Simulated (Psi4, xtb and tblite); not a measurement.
Relaxed torsion scan: C4H8, SMILES C(=C)CC, singlet. Scanned: dihedral C1–C2–C3–C4; all other coordinates were relaxed at GFN2-xTB. Points at φ and −φ are mirror images. Heavy atoms are numbered in the order of the SMILES C=CCC, hydrogens after them in the order of the atoms that carry them; the mirror image has the same energies with the sign of each dihedral reversed.

- GFN2-xTB (xtb and tblite)
- MP2/cc-pVTZ = DF-MP2 (frozen core)/cc-pVTZ // GFN2-xTB (Psi4 1.11)

Energies relative to the lowest point of each profile, in eV:

```json
[
 {"φ / °": "-165", "GFN2-xTB": "0.040"},
 {"φ / °": "-150", "GFN2-xTB": "0.021"},
 {"φ / °": "-90", "GFN2-xTB": "0.025"},
 {"φ / °": "-45", "GFN2-xTB": "0.074"},
 {"φ / °": "-15", "GFN2-xTB": "0.038"},
 {"φ / °": "45", "GFN2-xTB": "0.074"},
 {"φ / °": "60", "GFN2-xTB": "0.069"},
 {"φ / °": "75", "GFN2-xTB": "0.048"},
 {"φ / °": "90", "GFN2-xTB": "0.025"},
 {"φ / °": "105", "GFN2-xTB": "0.007"},
 {"φ / °": "165", "GFN2-xTB": "0.040"},
 {"φ / °": "180", "GFN2-xTB": "0.048"}
]
```

**Question.** What does MP2/cc-pVTZ give at the same points?

**Answer.** -165: 0.082; -150: 0.046; -90: 0.035; -45: 0.092; -15: 0.021; 45: 0.092; 60: 0.096; 75: 0.071; 90: 0.035; 105: 0.008; 165: 0.082; 180: 0.098 (eV).
